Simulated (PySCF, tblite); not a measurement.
# C4H8O: tautomers, NMR shifts, part 2 of 3

tblite 0.8.0 and PySCF 2.14.0. Atoms count from 0. Earlier steps stand in the parts before.

## 12. Harmonic vibrations (C₄H₈O, CC(C)=CO): PBE0-D3(BJ)/def2-SVP

Job settings and geometry (Å):

```
{"job": {"xc": "PBE0", "basis": "def2-SVP", "d3": "d3bj", "grid": 2, "kind": "hessian"}, "charge": 0, "multiplicity": 1}
C     -0.554754    -1.256182     0.595562
C     -0.080688     0.058685     0.059215
C     -1.118560     1.054174    -0.356620
C      1.223572     0.346854    -0.043636
O      2.201577    -0.517520     0.334023
H     -1.157138    -1.117328     1.510347
H      0.285742    -1.920173     0.835411
H     -1.205407    -1.768663    -0.134045
H     -1.777087     1.321897     0.488456
H     -0.671888     1.983443    -0.740894
H     -1.773980     0.643772    -1.144834
H      1.555525     1.314490    -0.439922
H      3.057414    -0.130792     0.135932
```

Log:

```text
coarse grid: 10392 points
cycle   1  E = -231.8965656747  dE =  4.595e-01  |g| = 5.848e-01  |ddm| = 3.564e+00
cycle   2  E = -231.8569994558  dE =  3.957e-02  |g| = 7.505e-01  |ddm| = 1.529e+00
cycle   3  E = -231.9686801879  dE = -1.117e-01  |g| = 7.042e-02  |ddm| = 9.185e-01
cycle   4  E = -231.9695956525  dE = -9.155e-04  |g| = 2.611e-02  |ddm| = 9.399e-02
cycle   5  E = -231.9697524626  dE = -1.568e-04  |g| = 8.055e-03  |ddm| = 3.547e-02
cycle   6  E = -231.9697648373  dE = -1.237e-05  |g| = 3.930e-03  |ddm| = 1.149e-02
cycle   7  E = -231.9697687415  dE = -3.904e-06  |g| = 1.975e-04  |ddm| = 3.997e-03
final grid: 99016 points
cycle   8  E = -232.0083955740  dE = -2.019e-05  |g| = 7.997e-03  |ddm| = 2.305e-02
cycle   9  E = -232.0083828267  dE =  1.275e-05  |g| = 1.107e-02  |ddm| = 1.968e-02
cycle  10  E = -232.0084104220  dE = -2.760e-05  |g| = 1.676e-03  |ddm| = 1.236e-02
cycle  11  E = -232.0084110838  dE = -6.618e-07  |g| = 1.714e-04  |ddm| = 1.709e-03
cycle  12  E = -232.0084110883  dE = -4.512e-09  |g| = 1.037e-04  |ddm| = 2.509e-04
cycle  13  E = -232.0084110908  dE = -2.528e-09  |g| = 8.919e-06  |ddm| = 1.047e-04
cycle  14  E = -232.0084110909  dE = -1.796e-11  |g| = 1.641e-06  |ddm| = 1.261e-05
converged SCF energy = -232.0084110909

mode    cm-1
  1     116.9
  2     176.9
  3     222.3
  4     266.2
  5     308.8
  6     359.4
  7     458.9
  8     593.8
  9     840.6
 10     858.1
 11     964.0
 12     996.8
 13    1040.2
 14    1085.8
 15    1202.7
 16    1231.1
 17    1315.2
 18    1364.3
 19    1403.3
 20    1417.9
 21    1440.2
 22    1452.8
 23    1462.2
 24    1473.5
 25    1811.5
 26    3028.6
 27    3036.4
 28    3098.8
 29    3104.5
 30    3145.8
 31    3167.6
 32    3178.4
 33    3936.4
ZPE 296.433  H(298)-E 316.403  G(298)-E 219.020 kJ/mol  S 326.62 J/(mol K)
```

It took 5 min on 1 thread of Arm Neoverse N1, shared host; peak memory 1.6 GiB.

Zero-point energy 296.43 kJ/mol (xTB gave 288.82).

## 13. Single point (C4H8O, CC(C)=CO): wB97X-D3(BJ)/def2-TZVP

Geometry: PBE0-D3(BJ)/def2-SVP.

Settings changed since step 12:

```diff
@@ -1,2 +1,2 @@
-{"job": {"xc": "PBE0", "basis": "def2-SVP", "d3": "d3bj", "grid": 2, "kind": "hessian"}, "charge": 0, "multiplicity": 1}
+{"job": {"kind": "sp", "xc": "wB97X", "basis": "def2-TZVP", "d3": "d3bj", "grid": 2}, "charge": 0, "multiplicity": 1}
 C     -0.554754    -1.256182     0.595562
```

Log:

```text
coarse grid: 10392 points
cycle   1  E = -232.5856932789  dE =  6.729e-01  |g| = 5.448e-01  |ddm| = 2.523e+00
cycle   2  E = -232.5982469072  dE = -1.255e-02  |g| = 5.351e-01  |ddm| = 1.260e+00
cycle   3  E = -232.6442253618  dE = -4.598e-02  |g| = 5.082e-02  |ddm| = 6.466e-01
cycle   4  E = -232.6447131356  dE = -4.878e-04  |g| = 2.015e-02  |ddm| = 5.858e-02
cycle   5  E = -232.6448040160  dE = -9.088e-05  |g| = 8.110e-03  |ddm| = 2.188e-02
cycle   6  E = -232.6448194100  dE = -1.539e-05  |g| = 1.292e-03  |ddm| = 7.312e-03
cycle   7  E = -232.6448199682  dE = -5.583e-07  |g| = 4.935e-04  |ddm| = 2.403e-03
final grid: 99016 points
cycle   8  E = -232.6334267319  dE = -4.503e-05  |g| = 3.633e-03  |ddm| = 4.610e-02
cycle   9  E = -232.6334274787  dE = -7.469e-07  |g| = 3.182e-03  |ddm| = 5.763e-03
cycle  10  E = -232.6334292112  dE = -1.732e-06  |g| = 4.847e-04  |ddm| = 2.714e-03
cycle  11  E = -232.6334292490  dE = -3.784e-08  |g| = 1.857e-04  |ddm| = 5.722e-04
cycle  12  E = -232.6334292569  dE = -7.850e-09  |g| = 2.443e-05  |ddm| = 2.179e-04
converged SCF energy = -232.6334292569
```

Wall time 16 s (1 thread of Arm Neoverse N1, shared host); peak memory 0.67 GiB.

## 14. Single point (C₄H₈O, CC(C)=CO): wB97X-D3(BJ)/def2-TZVP in diethylether

Geometry: PBE0-D3(BJ)/def2-SVP.

Settings changed since step 13:

```diff
@@ -1,2 +1,2 @@
-{"job": {"kind": "sp", "xc": "wB97X", "basis": "def2-TZVP", "d3": "d3bj", "grid": 2}, "charge": 0, "multiplicity": 1}
+{"job": {"kind": "sp", "xc": "wB97X", "basis": "def2-TZVP", "d3": "d3bj", "grid": 2, "solvent": "diethylether"}, "charge": 0, "multiplicity": 1}
 C     -0.554754    -1.256182     0.595562
```

Log:

```text
final grid: 99016 points
cycle   1  E = -232.6389929157  dE = -3.925e-04  |g| = 1.370e-02  |ddm| = 1.791e-01
cycle   2  E = -232.6390257405  dE = -3.282e-05  |g| = 1.035e-02  |ddm| = 3.517e-02
cycle   3  E = -232.6390451713  dE = -1.943e-05  |g| = 2.022e-03  |ddm| = 1.029e-02
cycle   4  E = -232.6390463774  dE = -1.206e-06  |g| = 8.445e-04  |ddm| = 4.980e-03
cycle   5  E = -232.6390466215  dE = -2.441e-07  |g| = 2.286e-04  |ddm| = 2.228e-03
cycle   6  E = -232.6390466363  dE = -1.481e-08  |g| = 6.785e-05  |ddm| = 4.812e-04
cycle   7  E = -232.6390466376  dE = -1.275e-09  |g| = 2.029e-05  |ddm| = 1.479e-04
converged SCF energy = -232.6390466376
```

It took 16 s on 1 thread of Arm Neoverse N1, shared host; peak memory 0.79 GiB.

## 15. Single point (C₄H₈O, CC(C)=CO): wB97X-D3(BJ)/def2-TZVP in toluene

Geometry: PBE0-D3(BJ)/def2-SVP.

Settings changed since step 14:

```diff
@@ -1,2 +1,2 @@
-{"job": {"kind": "sp", "xc": "wB97X", "basis": "def2-TZVP", "d3": "d3bj", "grid": 2, "solvent": "diethylether"}, "charge": 0, "multiplicity": 1}
+{"job": {"kind": "sp", "xc": "wB97X", "basis": "def2-TZVP", "d3": "d3bj", "grid": 2, "solvent": "toluene"}, "charge": 0, "multiplicity": 1}
 C     -0.554754    -1.256182     0.595562
```

Log:

```text
final grid: 99016 points
cycle   1  E = -232.6371915228  dE = -1.801e-04  |g| = 9.678e-03  |ddm| = 1.248e-01
cycle   2  E = -232.6372058232  dE = -1.430e-05  |g| = 7.513e-03  |ddm| = 2.254e-02
cycle   3  E = -232.6372159862  dE = -1.016e-05  |g| = 1.341e-03  |ddm| = 7.425e-03
cycle   4  E = -232.6372164722  dE = -4.860e-07  |g| = 5.411e-04  |ddm| = 2.961e-03
cycle   5  E = -232.6372165740  dE = -1.018e-07  |g| = 1.601e-04  |ddm| = 1.390e-03
cycle   6  E = -232.6372165812  dE = -7.134e-09  |g| = 4.515e-05  |ddm| = 3.376e-04
converged SCF energy = -232.6372165812
```

It took 15 s on 1 thread of Arm Neoverse N1, shared host; peak memory 0.81 GiB.

## 16. Tautomers: wB97X-D3(BJ)/def2-TZVP

This step combines the energies above: geometries from PBE0-D3(BJ)/def2-SVP, zero-point and thermal terms from PBE0-D3(BJ)/def2-SVP.

Job settings and geometry (Å):

```
{"job": {"kind": "ta", "tautomers": ["CC(C)=CO"], "geom": {"xc": "PBE0", "basis": "def2-SVP", "d3": "d3bj", "grid": 1}, "hess": 1, "level": {"xc": "wB97X", "basis": "def2-TZVP", "d3": "d3bj", "solvents": ["diethylether", "toluene"]}}, "charge": 0, "multiplicity": 1}
C     -0.332435     1.360540    -0.031404
C      0.130518    -0.045091    -0.411539
C     -0.850619    -1.114310     0.064166
C      1.489062    -0.301173     0.194021
O      2.500755    -0.494511    -0.422319
H     -0.399764     1.475491     1.062932
H     -1.330742     1.562799    -0.447653
H      0.356529     2.129309    -0.411868
H      0.262379    -0.112427    -1.503278
H     -0.538943    -2.120897    -0.252455
H     -1.854609    -0.925689    -0.344526
H     -0.935255    -1.114701     1.163377
H      1.493908    -0.295115     1.320028
```

Output (the driver's rows laid out field by field):

```text
tautomers, wB97X-D3(BJ)/def2-TZVP // PBE0-D3(BJ)/def2-SVP

row 1
  formula                 C4H8O
  charge                  0
  multiplicity            1
  smiles                  CC(C)C=O
  kept                    yes
  pieces                  1
  point_group             C1
  electronic              0.0
  enthalpy                0.0
  free_energy             0.0
  solution                diethylether 0.0, toluene 0.0
  share_gas               1.0
  share_solution          diethylether 1.0, toluene 1.0

row 2
  formula                 C4H8O
  charge                  0
  multiplicity            1
  smiles                  CC(C)=CO
  kept                    yes
  pieces                  1
  point_group             C1
  electronic              40.37
  enthalpy                41.24
  free_energy             40.09
  solution                diethylether 39.29, toluene 39.78
  share_gas               9.474e-08
  share_solution          diethylether 1.308e-07, toluene 1.074e-07
```

It took 12 min on 1 thread of Arm Neoverse N1, shared host; peak memory 0.81 GiB.

Energies above the first form (kJ/mol, gas phase, 298 K for the thermal columns):

```csv
no.,tautomer,electronic,enthalpy,free energy
form 0,CC(C)C=O,0.0,0.0,0.0
form 1,CC(C)=CO,40.4,41.2,40.1
```

Free energies in a continuum (kJ/mol, same sign): diethylether: form 0 0.0, form 1 39.3; toluene: form 0 0.0, form 1 39.8.

Shares at 298 K in the gas phase: 0: 100 %, 1: 0 %.

## 17. NMR shifts: GIAO PBE0/pcSseg-1

Settings changed since step 16:

```diff
@@ -1,2 +1,2 @@
-{"job": {"kind": "ta", "tautomers": ["CC(C)=CO"], "geom": {"xc": "PBE0", "basis": "def2-SVP", "d3": "d3bj", "grid": 1}, "hess": 1, "level": {"xc": "wB97X", "basis": "def2-TZVP", "d3": "d3bj", "solvents": ["diethylether", "toluene"]}}, "charge": 0, "multiplicity": 1}
+{"job": {"kind": "nmr", "xc": "PBE0", "basis": "pcSseg-1", "pop": false}, "charge": 0, "multiplicity": 1}
 C     -0.332435     1.360540    -0.031404
```

With the program's defaults for keys left out, this is: GIAO PBE0/pcSseg-1 NMR shielding, non-relativistic, gas phase.

Log:

```text
coarse grid: 10392 points
cycle   1  E = -231.9969921873  dE =  4.576e-01  |g| = 7.560e-01  |ddm| = 2.946e+00
cycle   2  E = -231.6574999694  dE =  3.395e-01  |g| = 1.530e+00  |ddm| = 1.951e+00
cycle   3  E = -232.1091506699  dE = -4.517e-01  |g| = 1.483e-01  |ddm| = 1.489e+00
cycle   4  E = -232.1139966649  dE = -4.846e-03  |g| = 5.704e-02  |ddm| = 1.562e-01
cycle   5  E = -232.1147470008  dE = -7.503e-04  |g| = 9.543e-03  |ddm| = 5.013e-02
cycle   6  E = -232.1147650081  dE = -1.801e-05  |g| = 3.256e-03  |ddm| = 7.866e-03
cycle   7  E = -232.1147671932  dE = -2.185e-06  |g| = 6.756e-04  |ddm| = 3.476e-03
final grid: 99016 points
cycle   8  E = -232.1555288779  dE = -1.054e-05  |g| = 1.231e-02  |ddm| = 2.227e-02
cycle   9  E = -232.1554506424  dE =  7.824e-05  |g| = 2.366e-02  |ddm| = 2.414e-02
cycle  10  E = -232.1555590363  dE = -1.084e-04  |g| = 2.169e-03  |ddm| = 1.662e-02
cycle  11  E = -232.1555600523  dE = -1.016e-06  |g| = 1.622e-04  |ddm| = 1.532e-03
cycle  12  E = -232.1555600578  dE = -5.480e-09  |g| = 6.912e-05  |ddm| = 2.512e-04
cycle  13  E = -232.1555600589  dE = -1.070e-09  |g| = 1.276e-05  |ddm| = 6.106e-05
cycle  14  E = -232.1555600589  dE = -3.422e-11  |g| = 2.984e-06  |ddm| = 1.302e-05
converged SCF energy = -232.1555600589

GIAO shielding tensors (ppm)
atom      isotropic    diamagn.    paramagn.     s11        s22        s33       span
  0 C      167.123     247.810     -80.687    153.066    163.283    185.021     31.954
  1 C      140.579     248.655    -108.076    124.543    130.275    166.920     42.377
  2 C      167.266     247.804     -80.538    154.232    162.705    184.861     30.629
  3 C      -23.819     250.009    -273.828   -123.251    -24.811     76.604    199.854
  4 O     -358.099     397.093    -755.192   -958.565   -446.627    330.895   1289.461
  5 H       30.256      30.118       0.138     26.623     28.634     35.512      8.889
  6 H       30.248      29.748       0.500     26.586     28.052     36.107      9.521
  7 H       30.240      29.405       0.835     25.694     27.719     37.306     11.612
  8 H       29.349      31.998      -2.648     26.209     28.194     33.645      7.437
  9 H       30.220      29.384       0.837     25.698     27.664     37.299     11.601
 10 H       30.252      29.749       0.502     26.585     28.093     36.077      9.492
 11 H       30.233      30.125       0.109     26.607     28.585     35.508      8.901
 12 H       21.920      28.891      -6.970     19.196     21.312     25.254      6.058
```

Wall time 14 s (1 thread of Arm Neoverse N1, shared host); peak memory 0.64 GiB.

Shifts follow as δ = σ(reference) − σ, with reference shieldings (ppm) from runs at the same level and on the same kind of geometry: 1H TMS 31.27, 13C TMS 184.4, 17O H2O 334.6. The references are single molecules in the gas phase, so shifts against H2O, NH3, PH3, H3PO4 or CFCl3 are not on the usual liquid scales and can be off by tens of ppm. Atoms listed in one row are averaged.

```csv
atoms,environment,σ (ppm),δ (ppm),δ scaled to CDCl3
C3,aldehyde carbonyl carbon,-23.8,208.2,201.7
C1,sp3 CH α to a carbonyl,140.6,43.8,42.1
"C0, C2",methyl carbon,167.2,17.2,16.2
H12,hydrogen on an aldehyde carbonyl carbon,21.92,9.35,9.07
H8,hydrogen on an sp3 CH α to a carbonyl,29.35,1.92,2.03
"H5, H6, H7, H9, H10, H11",hydrogen on a methyl carbon,30.24,1.03,1.19
O4,aldehyde oxygen,-358.1,692.7,–
```

The scaled column applies a straight-line fit of computed shieldings to shifts measured in CDCl3 (root-mean-square error 0.21 ppm for H, 2.0 ppm for C).

## 18. NMR shifts (C₄H₈O, CC(C)=CO): GIAO PBE0/pcSseg-1

Job settings and geometry (Å):

```
{"job": {"kind": "nmr", "xc": "PBE0", "basis": "pcSseg-1", "pop": false}, "charge": 0, "multiplicity": 1}
C     -0.554754    -1.256182     0.595562
C     -0.080688     0.058685     0.059215
C     -1.118560     1.054174    -0.356620
C      1.223572     0.346854    -0.043636
O      2.201577    -0.517520     0.334023
H     -1.157138    -1.117328     1.510347
H      0.285742    -1.920173     0.835411
H     -1.205407    -1.768663    -0.134045
H     -1.777087     1.321897     0.488456
H     -0.671888     1.983443    -0.740894
H     -1.773980     0.643772    -1.144834
H      1.555525     1.314490    -0.439922
H      3.057414    -0.130792     0.135932
```

With the program's defaults for keys left out, this is: GIAO PBE0/pcSseg-1 NMR shielding, non-relativistic, gas phase.

Log:

```text
coarse grid: 10392 points
cycle   1  E = -232.0283045475  dE =  4.966e-01  |g| = 6.025e-01  |ddm| = 3.087e+00
cycle   2  E = -231.9857266623  dE =  4.258e-02  |g| = 7.824e-01  |ddm| = 1.190e+00
cycle   3  E = -232.1019624974  dE = -1.162e-01  |g| = 7.305e-02  |ddm| = 7.086e-01
cycle   4  E = -232.1028850173  dE = -9.225e-04  |g| = 2.698e-02  |ddm| = 7.138e-02
cycle   5  E = -232.1030459688  dE = -1.610e-04  |g| = 7.454e-03  |ddm| = 2.922e-02
cycle   6  E = -232.1030548986  dE = -8.930e-06  |g| = 4.264e-03  |ddm| = 9.330e-03
cycle   7  E = -232.1030593335  dE = -4.435e-06  |g| = 2.478e-04  |ddm| = 3.726e-03
final grid: 99016 points
cycle   8  E = -232.1424855559  dE = -2.218e-05  |g| = 8.637e-03  |ddm| = 2.136e-02
cycle   9  E = -232.1424704732  dE =  1.508e-05  |g| = 1.217e-02  |ddm| = 1.640e-02
cycle  10  E = -232.1425016445  dE = -3.117e-05  |g| = 1.771e-03  |ddm| = 1.035e-02
cycle  11  E = -232.1425023457  dE = -7.012e-07  |g| = 1.814e-04  |ddm| = 1.515e-03
cycle  12  E = -232.1425023493  dE = -3.663e-09  |g| = 1.286e-04  |ddm| = 2.255e-04
cycle  13  E = -232.1425023532  dE = -3.836e-09  |g| = 1.021e-05  |ddm| = 1.048e-04
cycle  14  E = -232.1425023532  dE = -2.359e-11  |g| = 2.374e-06  |ddm| = 1.212e-05
converged SCF energy = -232.1425023532

GIAO shielding tensors (ppm)
atom      isotropic    diamagn.    paramagn.     s11        s22        s33       span
  0 C      169.386     245.512     -76.126    150.964    173.518    183.677     32.712
  1 C       72.567     259.158    -186.591    -28.164     87.694    158.170    186.334
  2 C      162.628     245.348     -82.721    150.098    151.037    186.748     36.650
  3 C       43.113     252.688    -209.575    -51.170     81.806     98.703    149.873
  4 O      227.488     387.338    -159.850    174.711    239.482    268.271     93.560
  5 H       30.026      28.727       1.298     26.122     27.511     36.443     10.321
  6 H       28.600      29.497      -0.896     23.458     28.971     33.371      9.913
  7 H       30.075      28.968       1.107     26.110     27.713     36.402     10.291
  8 H       29.640      28.776       0.864     25.898     27.438     35.583      9.685
  9 H       29.846      29.932      -0.086     26.057     28.386     35.095      9.038
 10 H       29.662      28.948       0.714     25.927     27.485     35.575      9.648
 11 H       24.940      32.292      -7.353     21.816     24.657     28.346      6.531
 12 H       28.519      30.359      -1.840     20.973     25.717     38.868     17.895
```

Run time: 14 s. Hardware: 1 thread of Arm Neoverse N1, shared host; peak memory 0.64 GiB.

Shifts follow as δ = σ(reference) − σ, with reference shieldings (ppm) from runs at the same level and on the same kind of geometry: 1H TMS 31.27, 13C TMS 184.4, 17O H2O 334.6. The references are single molecules in the gas phase, so shifts against H2O, NH3, PH3, H3PO4 or CFCl3 are not on the usual liquid scales and can be off by tens of ppm. Atoms listed in one row are averaged.

```csv
atoms,environment,σ (ppm),δ (ppm),δ scaled to CDCl3
C3,alkene carbon bearing oxygen,43.1,141.3,136.7
C1,β carbon of an enol-ether or enamine type C=C,72.6,111.8,108.1
C2,allylic methyl carbon,162.6,21.8,20.6
C0,allylic methyl carbon,169.4,15.0,14.1
H11,hydrogen on an alkene carbon bearing oxygen,24.94,6.33,6.21
H12,hydrogen on an enol oxygen,28.52,2.75,–
"H5, H6, H7",hydrogen on an allylic methyl carbon,29.57,1.70,1.83
"H8, H9, H10",hydrogen on an allylic methyl carbon,29.72,1.55,1.69
O4,enol oxygen,227.5,107.1,–
```

The scaled column applies a straight-line fit of computed shieldings to shifts measured in CDCl3 (root-mean-square error 0.21 ppm for H, 2.0 ppm for C).

## 19. Spectra of the species

Job settings and geometry (Å):

```
{"job": {"kind": "ta", "tautomers": ["CC(C)=CO"], "geom": {"xc": "PBE0", "basis": "def2-SVP", "d3": "d3bj", "grid": 1}, "hess": 1, "level": {"xc": "wB97X", "basis": "def2-TZVP", "d3": "d3bj", "solvents": ["diethylether", "toluene"]}, "spectra": true}, "charge": 0, "multiplicity": 1}
C     -0.332435     1.360540    -0.031404
C      0.130518    -0.045091    -0.411539
C     -0.850619    -1.114310     0.064166
C      1.489062    -0.301173     0.194021
O      2.500755    -0.494511    -0.422319
H     -0.399764     1.475491     1.062932
H     -1.330742     1.562799    -0.447653
H      0.356529     2.129309    -0.411868
H      0.262379    -0.112427    -1.503278
H     -0.538943    -2.120897    -0.252455
H     -1.854609    -0.925689    -0.344526
H     -0.935255    -1.114701     1.163377
H      1.493908    -0.295115     1.320028
```

Log:

```text
nmr CC(C)C=O +0: GIAO PBE0/pcSseg-1 NMR shielding, non-relativistic, gas phase
nmr CC(C)=CO +0: GIAO PBE0/pcSseg-1 NMR shielding, non-relativistic, gas phase
```

Run time: 28 s. Hardware: 1 thread of Arm Neoverse N1, shared host; peak memory 0.64 GiB.

This step only lists the spectra that were run on the species above.

## 20. Single point (C₄H₈O): M06-2X/def2-TZVP

Geometry: PBE0-D3(BJ)/def2-SVP.

Settings changed since step 19:

```diff
@@ -1,2 +1,2 @@
-{"job": {"kind": "ta", "tautomers": ["CC(C)=CO"], "geom": {"xc": "PBE0", "basis": "def2-SVP", "d3": "d3bj", "grid": 1}, "hess": 1, "level": {"xc": "wB97X", "basis": "def2-TZVP", "d3": "d3bj", "solvents": ["diethylether", "toluene"]}, "spectra": true}, "charge": 0, "multiplicity": 1}
+{"job": {"kind": "sp", "xc": "M06-2X", "basis": "def2-TZVP", "grid": 2}, "charge": 0, "multiplicity": 1}
 C     -0.332435     1.360540    -0.031404
```

Log:

```text
coarse grid: 45680 points
cycle   1  E = -232.3190592436  dE =  6.505e-01  |g| = 7.338e-01  |ddm| = 2.459e+00
cycle   2  E = -232.1643966887  dE =  1.547e-01  |g| = 1.223e+00  |ddm| = 1.770e+00
cycle   3  E = -232.4323211026  dE = -2.679e-01  |g| = 7.024e-02  |ddm| = 1.283e+00
cycle   4  E = -232.4333064032  dE = -9.853e-04  |g| = 4.649e-02  |ddm| = 9.620e-02
cycle   5  E = -232.4338288955  dE = -5.225e-04  |g| = 8.306e-03  |ddm| = 4.081e-02
cycle   6  E = -232.4338472574  dE = -1.836e-05  |g| = 2.912e-03  |ddm| = 1.573e-02
cycle   7  E = -232.4338494724  dE = -2.215e-06  |g| = 1.053e-03  |ddm| = 6.695e-03
final grid: 99016 points
cycle   8  E = -232.4349805161  dE = -6.630e-06  |g| = 2.082e-03  |ddm| = 1.211e-02
cycle   9  E = -232.4349803004  dE =  2.157e-07  |g| = 2.567e-03  |ddm| = 3.000e-03
cycle  10  E = -232.4349814873  dE = -1.187e-06  |g| = 3.629e-04  |ddm| = 1.655e-03
cycle  11  E = -232.4349815107  dE = -2.339e-08  |g| = 1.656e-04  |ddm| = 3.711e-04
cycle  12  E = -232.4349815164  dE = -5.701e-09  |g| = 2.050e-05  |ddm| = 1.285e-04
converged SCF energy = -232.4349815164
```

It took 27 s on 1 thread of Arm Neoverse N1, shared host; peak memory 0.67 GiB.

## 21. Single point (C₄H₈O): M06-2X/def2-TZVP in diethylether

Geometry: PBE0-D3(BJ)/def2-SVP.

Settings changed since step 20:

```diff
@@ -1,2 +1,2 @@
-{"job": {"kind": "sp", "xc": "M06-2X", "basis": "def2-TZVP", "grid": 2}, "charge": 0, "multiplicity": 1}
+{"job": {"kind": "sp", "xc": "M06-2X", "basis": "def2-TZVP", "grid": 2, "solvent": "diethylether"}, "charge": 0, "multiplicity": 1}
 C     -0.332435     1.360540    -0.031404
```

Log:

```text
final grid: 99016 points
cycle   1  E = -232.4401294098  dE = -4.402e-04  |g| = 3.254e-02  |ddm| = 1.236e-01
cycle   2  E = -232.4399315180  dE =  1.979e-04  |g| = 4.808e-02  |ddm| = 5.567e-02
cycle   3  E = -232.4403290527  dE = -3.975e-04  |g| = 1.812e-03  |ddm| = 2.909e-02
cycle   4  E = -232.4403303618  dE = -1.309e-06  |g| = 8.138e-04  |ddm| = 4.424e-03
cycle   5  E = -232.4403305497  dE = -1.880e-07  |g| = 2.835e-04  |ddm| = 1.874e-03
cycle   6  E = -232.4403305688  dE = -1.909e-08  |g| = 6.470e-05  |ddm| = 3.922e-04
cycle   7  E = -232.4403305700  dE = -1.122e-09  |g| = 1.692e-05  |ddm| = 1.582e-04
converged SCF energy = -232.4403305700
```

Wall time 23 s (1 thread of Arm Neoverse N1, shared host); peak memory 0.74 GiB.

(Part 2 of 3 ends here.)
